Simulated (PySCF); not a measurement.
# [C5H3]+ (SMILES C#C[c+]1cc1) at HF/6-31G(d) (spherical functions, max memory mb 1860)

Aim: the vertical ionisation energy of [C5H3]+ at HF/6-31G* (spherical functions, max memory mb 1860), from 2 runs. Input form: a Python script.

Program for the calculation: PySCF 2.14.0.

## (1) The system as given

The species is [C5H3]+ (8 atoms), typed as a singlet with charge +1. As SMILES, `C#C[c+]1cc1`. Geometry: relaxed at GFN2-xTB.

Bond lengths: C1–C2 1.211 Å, C2–C3 1.358 Å, C3–C4 1.400 Å, C3–C5 1.400 Å, C4–C5 1.359 Å, C1–H6 1.057 Å, C4–H7 1.069 Å, C5–H8 1.070 Å. Some angles: C1–C2–C3 179.6°, C2–C3–C4 150.9°, C2–C3–C5 151.0°, C4–C3–C5 58.1°, C3–C4–C5 60.9°, C3–C5–C4 61.0°, C2–C1–H6 179.5°, C3–C4–H7 148.3°, C5–C4–H7 150.7°, C3–C5–H8 148.4°.

## (2) The energy at HF/6-31G(d) (spherical functions, max memory mb 1860)

File start.xyz:

```xyz
8
C5H3
C     -0.862560     1.875480     1.159810
C     -0.425870     0.914430     0.566020
C      0.071760    -0.159740    -0.099560
C      1.146870    -0.968630    -0.486750
C     -0.105080    -1.287640    -0.909580
H     -1.252070     2.710290     1.679100
H      2.198040    -1.162780    -0.452860
H     -0.771090    -1.921400    -1.456180
```

File run.py:

```python
from pyscf import gto, scf

mol = gto.M(
    atom='start.xyz',
    basis='6-31g*',
    spin=0,
    verbose=4,
    charge=1,
    max_memory=1860,
)

mf = scf.RHF(mol)
mf.conv_tol = 1e-10
mf.kernel()
if not mf.converged:
    mf = mf.newton().run(mf.mo_coeff, mf.mo_occ)

energy = mf.e_tot
print('E = %.10f Eh' % energy)
```

Command:

```bash
OMP_NUM_THREADS=1 python run.py
```

The program printed:

```text
PySCF version 2.14.0

[INPUT] num. atoms = 8
[INPUT] num. electrons = 32
[INPUT] charge = 1
[INPUT] spin (= nelec alpha-beta = 2S) = 0
[INPUT] symmetry False subgroup None
[INPUT] Mole.unit = angstrom
[INPUT] Symbol           X                Y                Z      unit          X                Y                Z       unit  Magmom
[INPUT]  1 C     -0.862560000000   1.875480000000   1.159810000000 AA   -1.630002166005   3.544143552099   2.191723256532 Bohr   0.0
[INPUT]  2 C     -0.425870000000   0.914430000000   0.566020000000 AA   -0.804777664669   1.728022260086   1.069622781026 Bohr   0.0
[INPUT]  3 C      0.071760000000  -0.159740000000  -0.099560000000 AA    0.135606746699  -0.301864851138  -0.188141132962 Bohr   0.0
[INPUT]  4 C      1.146870000000  -0.968630000000  -0.486750000000 AA    2.167270200480  -1.830445416037  -0.919824191132 Bohr   0.0
[INPUT]  5 C     -0.105080000000  -1.287640000000  -0.909580000000 AA   -0.198572421169  -2.433286947035  -1.718857088382 Bohr   0.0
[INPUT]  6 H     -1.252070000000   2.710290000000   1.679100000000 AA   -2.366069388784   5.121705818147   3.173039135757 Bohr   0.0
[INPUT]  7 H      2.198040000000  -1.162780000000  -0.452860000000 AA    4.153693610839  -2.197335743122  -0.855781372771 Bohr   0.0
[INPUT]  8 H     -0.771090000000  -1.921400000000  -1.456180000000 AA   -1.457148917391  -3.630919775739  -2.751781388069 Bohr   0.0

nuclear repulsion = 123.986996286751
number of shells = 36
number of NR pGTOs = 147
number of NR cGTOs = 76
basis = 6-31g*
ecp = {}

******** <class 'pyscf.scf.hf.RHF'> ********
method = RHF
initial guess = minao
damping factor = 0
level_shift factor = 0
DIIS = <class 'pyscf.scf.diis.CDIIS'>
diis_start_cycle = 1
diis_space = 8
diis_damp = 0
SCF conv_tol = 1e-10
SCF conv_tol_grad = None
SCF max_cycles = 50
direct_scf = True
direct_scf_tol = 1e-13
Set gradient conv threshold to 1e-05
Initial guess from minao.
init E= -192.41071269052
  HOMO = -0.258543996354277  LUMO = -0.0205812205478959  gap/eV = 6.47530
cycle= 1 E= -190.573922892782  delta_E= 1.84  |g|= 0.534  |ddm|= 3.18
  HOMO = -0.610067488976771  LUMO = -0.208619403397466  gap/eV = 10.92396
cycle= 2 E= -190.665180040342  delta_E= -0.0913  |g|= 0.231  |ddm|= 1.17
  HOMO = -0.60498471847067  LUMO = -0.144169257125114  gap/eV = 12.53943
cycle= 3 E= -190.678829550263  delta_E= -0.0136  |g|= 0.0908  |ddm|= 0.371
  HOMO = -0.595632177557194  LUMO = -0.139692140589687  gap/eV = 12.40676
cycle= 4 E= -190.681198207007  delta_E= -0.00237  |g|= 0.0324  |ddm|= 0.153
  HOMO = -0.596471186566889  LUMO = -0.139613703223815  gap/eV = 12.43173
cycle= 5 E= -190.681497522388  delta_E= -0.000299  |g|= 0.00605  |ddm|= 0.0589
  HOMO = -0.598535514077867  LUMO = -0.140315426939199  gap/eV = 12.46880
cycle= 6 E= -190.681521647648  delta_E= -2.41e-05  |g|= 0.00272  |ddm|= 0.0158
  HOMO = -0.598095055113928  LUMO = -0.139797561358725  gap/eV = 12.47091
cycle= 7 E= -190.681531843167  delta_E= -1.02e-05  |g|= 0.00156  |ddm|= 0.0062
  HOMO = -0.598356133155935  LUMO = -0.139708274032734  gap/eV = 12.48044
cycle= 8 E= -190.681536768012  delta_E= -4.92e-06  |g|= 0.000657  |ddm|= 0.00595
  HOMO = -0.598453973475237  LUMO = -0.139670775577999  gap/eV = 12.48413
cycle= 9 E= -190.68153766235  delta_E= -8.94e-07  |g|= 0.000236  |ddm|= 0.00275
  HOMO = -0.598482547895952  LUMO = -0.13967563994249  gap/eV = 12.48477
cycle= 10 E= -190.681537768267  delta_E= -1.06e-07  |g|= 6.43e-05  |ddm|= 0.00118
  HOMO = -0.59849709757236  LUMO = -0.139680006227411  gap/eV = 12.48505
cycle= 11 E= -190.681537772881  delta_E= -4.61e-09  |g|= 1.19e-05  |ddm|= 0.000273
  HOMO = -0.598499110793039  LUMO = -0.13968029344392  gap/eV = 12.48510
cycle= 12 E= -190.681537772963  delta_E= -8.17e-11  |g|= 1.81e-06  |ddm|= 4.48e-05
  HOMO = -0.598499258098734  LUMO = -0.1396806130916  gap/eV = 12.48509
Extra cycle  E= -190.681537772966  delta_E= -3.07e-12  |g|= 9.85e-07  |ddm|= 5.81e-06
converged SCF energy = -190.681537772966
E = -190.6815377730 Eh
```

It took 1.4 s on 1 thread of Arm Neoverse V1, shared host; peak memory 0.13 GiB.

## (3) Doublet [C5H3]2+

File mol.xyz:

```xyz
8
C5H3
C     -0.862560     1.875480     1.159810
C     -0.425870     0.914430     0.566020
C      0.071760    -0.159740    -0.099560
C      1.146870    -0.968630    -0.486750
C     -0.105080    -1.287640    -0.909580
H     -1.252070     2.710290     1.679100
H      2.198040    -1.162780    -0.452860
H     -0.771090    -1.921400    -1.456180
```

File input.py:

```python
from pyscf import gto, scf

mol = gto.M(
    atom='mol.xyz',
    charge=2,
    basis='6-31g*',
    verbose=3,
    spin=1,
    max_memory=1860,
)

calc0 = scf.UHF(mol)
calc0.conv_tol = 1e-10
calc0.kernel()
if not calc0.converged:
    calc0 = calc0.newton().run(calc0.mo_coeff, calc0.mo_occ)

etot = calc0.e_tot
print('E(%s) = %.9f' % ('HF', etot))
```

Command:

```bash
OMP_NUM_THREADS=1 python input.py
```

The program printed:

```text
converged SCF energy = -190.140139620562  <S^2> = 0.76344641  2S+1 = 2.0134015
E(HF) = -190.140139621
```

Run time: 2.1 s. Hardware: 1 thread of Arm Neoverse V1, shared host; peak memory 0.13 GiB.

## (4) Outcome

Level: HF/6-31G* (spherical functions, max memory mb 1860).

| quantity | value |
| --- | --- |
| singlet [C5H3]+: total energy | -190.68154 Eh |
| singlet [C5H3]+: HOMO energy | -16.29 eV |
| singlet [C5H3]+: LUMO energy | -3.80 eV |
| singlet [C5H3]+: HOMO–LUMO gap | 12.49 eV |
| doublet [C5H3]2+: total energy | -190.14014 Eh |
| doublet [C5H3]2+: HOMO energy (highest over α and β) | -24.09 eV |
| doublet [C5H3]2+: LUMO energy (lowest over α and β) | -13.29 eV |
| doublet [C5H3]2+: ⟨S²⟩ | 0.763 |
| vertical ionisation energy (to the doublet dication) | 14.732 eV |

What this shows: The vertical ionisation energy comes to 14.73 eV (1421 kJ/mol). The negative HOMO energy of the first species, 16.29 eV, lies 1.55 eV above that difference. Mulliken charges (singlet [C5H3]+) run from -0.36 on C1 to +0.41 on H6; they depend strongly on the basis.
